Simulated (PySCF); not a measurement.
Can point charges reproduce the dipole moment of 1-pentyne (`C#CCCC`)?

Coordinates (GFN2-xTB, Å) and charges (e) from the PBE0/pcSseg-1 density (PySCF):

```tsv
atom	x	y	z	Mulliken	IAO	Hirshfeld	ESP-fitted
C1	2.977	0.042	-0.350	-0.3936	-0.2648	-0.1342	-0.5264
C2	1.811	-0.218	-0.421	+0.1762	-0.0201	-0.0387	+0.0235
C3	0.395	-0.512	-0.489	-0.1659	-0.2725	-0.0503	-0.0741
C4	-0.419	0.423	0.412	-0.2869	-0.2381	-0.0584	+0.2485
C5	-1.907	0.106	0.336	-0.2652	-0.4191	-0.1156	-0.3853
H6	4.002	0.259	-0.297	+0.0361	+0.1978	+0.0866	+0.3317
H7	0.061	-0.408	-1.526	+0.1506	+0.1597	+0.0539	+0.0755
H8	0.234	-1.551	-0.183	+0.1505	+0.1597	+0.0540	+0.0756
H9	-0.072	0.321	1.443	+0.1297	+0.1396	+0.0397	-0.0192
H10	-0.245	1.457	0.105	+0.1297	+0.1396	+0.0397	-0.0177
H11	-2.097	-0.917	0.653	+0.1086	+0.1365	+0.0397	+0.0868
H12	-2.473	0.774	0.981	+0.1214	+0.1451	+0.0435	+0.0953
H13	-2.272	0.222	-0.682	+0.1087	+0.1366	+0.0397	+0.0859
```

Task: What dipole does each set of charges give (1 e·Å = 4.803 D), and what does the density give?

Result: The full density gives (-0.85, -0.03, 0.09) D, 0.85 D in size; dipole vectors point from the negative to the positive end.

```
    scheme     μx     μy     μz  size (D)  share of the full size (%)  angle to the full dipole (°)
  Mulliken  -4.42  -0.75  -0.07      4.48                         526                            10
       IAO  -0.94  -0.04   0.09      0.94                         110                             1
 Hirshfeld  -0.84  -0.07   0.05      0.85                         100                             4
ESP-fitted  -0.87  -0.03   0.09      0.87                         102                             0
```

Task: Which set comes closest?

Result: Length of the difference vector: ESP-fitted 0.02 D, Hirshfeld 0.06 D, IAO 0.09 D, Mulliken 3.65 D. Closest: ESP-fitted. ESP charges are fitted to the potential around the molecule, whose slowest-falling term is the dipole's. 

Task: What is left for the Hirshfeld atoms' own dipoles?

Result: The shares of the density sum to the whole, so what Σ q r misses lies in dipoles about the nuclei. The atomic dipoles sum to (-0.85, -0.03, 0.09) − (-0.84, -0.07, 0.05) = (-0.01, 0.04, 0.04) D, 0.06 D in size.

Task: With the origin at the mean of the coordinates, (0.000, 0.000, -0.001) Å, which are the largest single terms, by size, of the Mulliken dipole along the direction of the full one?

Result: C1 +5.67, C5 -2.45, C2 -1.56, H12 +1.48, H13 +1.14 D; all 13 atoms together +4.41 D. The single terms depend on the origin, their sum doesn't.

Task: Give the size of the full dipole in other units.

Result: 0.85 D = 0.335 au = 0.177 e·Å = 2.84 × 10⁻³⁰ C·m.

Isolated species at its GFN2-xTB geometry (one conformer only).

These values come from a run that also computed NMR shieldings. Time: 12 s of wall time. Hardware: an Arm Neoverse V1 with one thread, shared host.

The values belong to the conformer `[CH:1]#[C:2][CH2:3][CH2:4][CH3:5]`: C2–C3–C4–C5 180°.
